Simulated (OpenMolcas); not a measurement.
**One shape, several levels: HF (hydrogen fluoride)**

Aim: a comparison of 3 runs (HF/3-21G, B3LYP/3-21G, M06-2X/3-21G) of HF (hydrogen fluoride). 

The calculation is run with OpenMolcas 26.06.

## (1) The structure to begin with

The species is HF (2 atoms), meant as a singlet with charge 0. SMILES: `F`. The F1–H2 distance was set to 1.610 Å, away from the relaxed value.

## (2) A single-point energy at HF/3-21G (run 1)

geom.xyz reads:

```xyz
2

F     -0.974973     0.361490    -0.490986
H      0.390000    -0.144600     0.196400
```

test.input reads:

```
* FH Hartree-Fock

&GATEWAY
  BasLib = $CurrDir
  Coord = geom.xyz
  Basis = 3-21G
  Group = NoSym

&SEWARD

&SCF
  Thresholds = 1e-10 1e-07 1e-07 1e-05
  PrOrbitals = 1 1
```

The basis set 3-21G is read from a file made from the Basis Set Exchange's data (not shown).

On the command line:

```
$ export MOLCAS_MEM=1860
$ pymolcas test.input > test.log
```

Log:

```text
--- Start Module: gateway ---
[...]
--- Stop Module: gateway /rc=_RC_ALL_IS_WELL_ ---
--- Start Module: seward ---
[...]
      Basis functions           11
--- Stop Module: seward /rc=_RC_ALL_IS_WELL_ ---
--- Start Module: scf ---
[...]
       Convergence after  10 Iterations
[...]
::    Total SCF energy                                -99.3047997533
[...]
      Total spin, S                                     0.0000000000
[...]
      Total electronic charge=   10.000000
      Total            charge=   -0.000000
[...]
      Dipole Moment (debye):
      Origin of the operator (angstrom)=   -0.9062    0.3360   -0.4564
                   X=  2.0889E+00               Y= -7.7449E-01               Z=  1.0519E+00           Total=  2.4637E+00
      Quadrupole Moment (debye*angstrom):
[...]
--- Stop Module: scf /rc=_RC_ALL_IS_WELL_ ---
[...]
```

It took 1.5 s on 1 thread of Arm Neoverse V1, shared host; peak memory 0.37 GiB.

## (3) A single-point energy at B3LYP/3-21G (run 2)

geom.xyz is that of step 2.

test.inp reads:

```
>>> EXPORT MOLCAS_PRINT=2
&GATEWAY
BasLib = $CurrDir
Coord = geom.xyz
Basis = 3-21G
Group = NoSym
&SEWARD
GridInput
Grid=UltraFine
End of Grid
&SCF
KSDFT = B3LYP
Thresholds = 1e-10 1e-07 1e-07 1e-05
PrOrbitals = 1 1
```

The basis set 3-21G is read from a file made from the Basis Set Exchange's data (not shown).

On the command line:

```
$ export MOLCAS_MEM=1860
$ pymolcas test.inp > test.log
```

Log:

```text
--- Start Module: gateway ---
[...]
--- Stop Module: gateway /rc=_RC_ALL_IS_WELL_ ---
--- Start Module: seward ---
[...]
      Basis functions           11
--- Stop Module: seward /rc=_RC_ALL_IS_WELL_ ---
--- Start Module: scf ---
[...]
       Convergence after  11 Iterations
[...]
::    Total KS-DFT energy                             -99.7475278208
[...]
      Total spin, S                                     0.0000000000
[...]
      Total electronic charge=   10.000000
      Total            charge=   -0.000000
[...]
      Dipole Moment (debye):
      Origin of the operator (angstrom)=   -0.9062    0.3360   -0.4564
                   X=  1.6525E+00               Y= -6.1271E-01               Z=  8.3220E-01           Total=  1.9491E+00
      Quadrupole Moment (debye*angstrom):
[...]
--- Stop Module: scf /rc=_RC_ALL_IS_WELL_ ---
[...]
```

Run time: 2.8 s. Hardware: 1 thread of Arm Neoverse V1, shared host; peak memory 0.37 GiB.

## (4) The energy at M06-2X/3-21G (run 3)

geom.xyz is that of step 3.

test.inp reads:

```
&gateway
 baslib=$CurrDir
 coord=geom.xyz
 basis=3-21G
 group=NoSym

&seward
 gridinput
 Grid=UltraFine
 End of Grid

&scf
 ksdft=M062X
 thresholds=1e-10 1e-07 1e-07 1e-05
 prorbitals=1 1
```

The basis set 3-21G is read from a file made from the Basis Set Exchange's data (not shown).

On the command line:

```
$ export MOLCAS_MEM=1860
$ pymolcas test.inp > test.log
```

Log:

```text
--- Start Module: gateway ---
[...]
--- Stop Module: gateway /rc=_RC_ALL_IS_WELL_ ---
--- Start Module: seward ---
[...]
      Basis functions           11
--- Stop Module: seward /rc=_RC_ALL_IS_WELL_ ---
--- Start Module: scf ---
[...]
       Convergence after  10 Iterations
[...]
::    Total KS-DFT energy                             -99.6968448168
[...]
      Total spin, S                                     0.0000000000
[...]
      Total electronic charge=   10.000000
      Total            charge=   -0.000000
[...]
      Dipole Moment (debye):
      Origin of the operator (angstrom)=   -0.9062    0.3360   -0.4564
                   X=  1.9063E+00               Y= -7.0679E-01               Z=  9.5998E-01           Total=  2.2483E+00
      Quadrupole Moment (debye*angstrom):
[...]
--- Stop Module: scf /rc=_RC_ALL_IS_WELL_ ---
[...]
```

It took 2.7 s on 1 thread of Arm Neoverse V1, shared host; peak memory 0.37 GiB.

## (5) Overview of the runs

```
run         level  integration grid  energy (Eh)  dipole moment (D)  HOMO energy (eV)  LUMO energy (eV)  wall time
  1      HF/3-21G                 –   -99.304800               2.46            -14.05              0.67      1.5 s
  2   B3LYP/3-21G         UltraFine   -99.747528               1.95             -8.76             -3.62      2.8 s
  3  M06-2X/3-21G         UltraFine   -99.696845               2.25            -11.57             -2.13      2.7 s
```

## (6) Summary of results

| quantity | value |
| --- | --- |
| run 3: total energy | -99.69684 Eh |
| run 3: dipole moment | 2.25 D |
| run 3: HOMO energy | -11.57 eV |
| run 3: LUMO energy | -2.13 eV |
| run 3: HOMO–LUMO gap | 9.44 eV |

The dipole moment (its size) runs from 1.95 D (B3LYP/3-21G) to 2.46 D (HF/3-21G). The HOMO–LUMO gap runs from 5.14 eV (B3LYP/3-21G) to 14.72 eV (HF/3-21G). Exact exchange widens orbital gaps. Totals of different functionals can't be ranked against each other. In runs 1, 2, 3 a closed-shell determinant meets a far-stretched bond, which it describes badly. All runs together took 7 s, the longest 2.8 s.
